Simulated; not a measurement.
A nudged elastic band was laid between two geometries of C$_{3}$H$_{4}$O$_{2}$ (9 atoms, charge 0, multiplicity 1).

Method: RKS PBE0-D4/def2-SVP.

- movable images: 5
- climbing image: yes
- spring: 5.0 eV/Å²
- optimiser: quadratic models (default)
- start path: IDPP
- force threshold: 0.05 eV/Å
- iteration limit: 60
- end points: relaxed

First end point:

```xyz
9
Properties=species:S:1:pos:R:3
C 0.499 -0.607 -1.167
C 0.591 -0.737 0.156
O -0.009 0.007 1.143
C -0.831 1.041 0.912
O -1.166 1.472 -0.150
H -0.105 0.156 -1.653
H 1.065 -1.312 -1.778
H 1.203 -1.509 0.627
H -1.158 1.443 1.893
```

Last end point:

```xyz
9
Properties=species:S:1:pos:R:3
C 0.695 -0.493 -1.087
C 0.387 -0.848 0.159
O -0.650 -0.347 0.890
C -0.922 0.979 0.854
O -1.915 1.437 1.316
H 0.109 0.233 -1.655
H 1.552 -0.956 -1.578
H 0.938 -1.613 0.714
H -0.104 1.561 0.370
```

Task: What changes between the two ends?

Result: No bond is made or broken. The dihedral C2–O3–C4–O5 goes from 0 to 169°.

Task: Give the energies along the band, and the barrier.

Result: The forces met the threshold. The highest image is number 3 of 0 to 6, 0.41 eV above the first end and 0.29 eV above the last; the last end lies 0.12 eV above the first. A vibrational analysis at the climbing image gives one clearly imaginary mode, 231i cm⁻¹: a first-order saddle point.

| image | path coordinate (Å) | energy (eV) | dihedral C2–O3–C4–O5 (°) |
| --- | --- | --- | --- |
| 0 | 0.00 | 0.00 | 0 |
| 1 | 0.67 | 0.05 | 10 |
| 2 | 1.33 | 0.24 | 43 |
| 3 | 2.00 | 0.41 | 87 |
| 4 | 2.52 | 0.32 | 118 |
| 5 | 3.04 | 0.18 | 145 |
| 6 | 3.56 | 0.12 | 169 |

Task: What is the geometry of the highest image?

Result: 
```xyz
9
Properties=species:S:1:pos:R:3
C 0.847 -0.333 -0.987
C 0.475 -0.841 0.187
O -0.483 -0.351 1.023
C -1.078 0.849 0.753
O -2.029 0.975 0.056
H 0.373 0.542 -1.436
H 1.643 -0.828 -1.542
H 0.927 -1.737 0.620
H -0.586 1.678 1.308
```

Task: What are the harmonic wavenumbers there?

Result: 231i, 138, 210, 533, 682, 712, 866, 930, 994, 1049, 1092, 1240, 1350, 1388, 1415, 1727, 1920, 3041, 3193, 3239, 3300 cm⁻¹.

The band took 9 iterations and about 2.8 core-minutes.

Time of the run: 2.8 min on 1 thread of Arm Neoverse V1 (shared host), peak memory 0.17 GiB.
